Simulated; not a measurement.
**Molecular dynamics of ClH$_{4}$Si**

Input:

```yaml
crystal:
  periodic: [false, false, false]
  atoms:
    - { symbol: H, position_ang: [0.7202, -0.6254, -0.6292] }
    - { symbol: Cl, position_ang: [1.7813, -1.6358, -1.5928] }
    - { symbol: Si, position_ang: [-0.4482, 0.4077, 0.3994] }
    - { symbol: H, position_ang: [0.3124, 1.5979, 0.7542] }
    - { symbol: H, position_ang: [-0.7852, -0.4277, 1.542] }
    - { symbol: H, position_ang: [-1.5804, 0.6833, -0.4736] }
magnetization:
  spin_polarized: true
  initial_magnetization: 1
basis:
  gaussian: { orbitals: def2-SVP }
hamiltonian:
  xc: pbe
  dispersion: d4
md:
  timestep: 0.5
  n_steps: 150
  ensemble: nve
  temperature: 1000.0
  initial_velocities: maxwell_boltzmann
  seed: 842357
```

Run as:

```bash
$ dft run input.yaml --threads 1 --pin off --max-ram 2048MiB --backend cpu --events-out ev --progress --plain --runs-dir out
```

It starts from a rough guess of a transition structure, not a stationary point.

Output, in part (step lines, the closing report, with atoms numbered from 0):

```
md step     0: t =     0.00 fs  T =  1000.0 K  F+E_penalty+E_count = -20447.34195121 eV  E_kin = 0.517040 eV  conserved = -20446.82491122 eV  (51 SCF iters)
[... lines left out ...]
Total energy: -20447.45787170 eV, -751.4302170002 hartree
Atom 0 at     2.026050    -0.891465    -0.318207 Å, force    -0.248525    -0.451693    -0.836336 eV/Å
Atom 1 at     1.595635    -1.479523    -1.440398 Å, force     0.631874     0.071344     0.473168 eV/Å
Atom 2 at    -0.263475     0.232798     0.204510 Å, force    -0.137673     0.531362     0.724253 eV/Å
Atom 3 at     0.225253     1.555715     0.735600 Å, force     0.167057     0.087569     0.024189 eV/Å
Atom 4 at    -0.700526    -0.584929     1.375447 Å, force     0.085194    -0.291911     0.238407 eV/Å
Atom 5 at    -1.501030     0.525850    -0.529149 Å, force    -0.497928     0.053329    -0.623680 eV/Å
Dipole moment:     0.243886    -0.056155     0.030984 e Å
```

The steps, from the saved trajectory:

```
time (fs)  T (K)  potential energy less start (eV)  conserved less start (meV/atom)
      0.0   1000                             0.000                             0.00
      2.5   1061                            -0.033                            -0.22
      5.0    754                             0.125                            -0.29
      7.5    207                             0.411                             0.12
     10.0    615                             0.197                            -0.29
     12.5    839                             0.082                            -0.20
     15.0    810                             0.098                            -0.04
     17.5   1040                            -0.021                            -0.04
     20.0   1516                            -0.268                            -0.22
     22.5   1131                            -0.074                            -1.01
     25.0   1054                            -0.033                            -0.89
     27.5   1396                            -0.207                            -0.32
     30.0    640                             0.186                             0.03
     32.5    473                             0.272                            -0.05
     35.0    619                             0.196                            -0.13
     37.5    773                             0.116                            -0.13
     40.0    879                             0.061                            -0.24
     42.5    697                             0.156                            -0.12
     45.0    695                             0.157                            -0.10
     47.5    976                             0.011                            -0.20
     50.0   1068                            -0.036                            -0.15
     52.5   1076                            -0.039                             0.00
     55.0   1459                            -0.239                            -0.24
     57.5   1186                            -0.099                            -0.52
     60.0   1189                            -0.102                            -0.68
     62.5   1128                            -0.068                            -0.27
     65.0    471                             0.273                             0.00
     67.5    631                             0.191                             0.00
     70.0   1197                            -0.109                            -1.13
     72.5    311                             0.361                             0.73
     75.0   1214                            -0.116                            -0.90
```

All steps were run. The conserved energy stayed within 1.4 meV per atom of its start (net change -0.9 meV per atom), so the integration is sound. A run of 0.075 ps of so small a system gives no equilibrium averages.

The step under study would form H1–Si3 and break H1–Cl2. These pairs go: H1–Si3 1.87 → 2.60 Å, H1–Cl2 1.75 → 1.34 Å. In the last frame they stand as before the step (other bonds may differ from the relaxed reactants and products). These pairs come and go: their bonding changes 7 times, last at 52 of 75 fs, so the outcome isn't settled. It ends as ClH + H3Si. Pairs count as bonded within 1.25 times the sum of covalent radii (0.12 Å more for H–H).

Last frame:

```xyz
6
Properties=species:S:1:pos:R:3
H 2.026 -0.891 -0.318
Cl 1.596 -1.480 -1.440
Si -0.264 0.233 0.204
H 0.225 1.556 0.736
H -0.701 -0.585 1.375
H -1.501 0.526 -0.529
```

Time of the run: 6.7 min on 1 thread of Arm Neoverse N1 (shared host), peak memory 0.11 GiB.
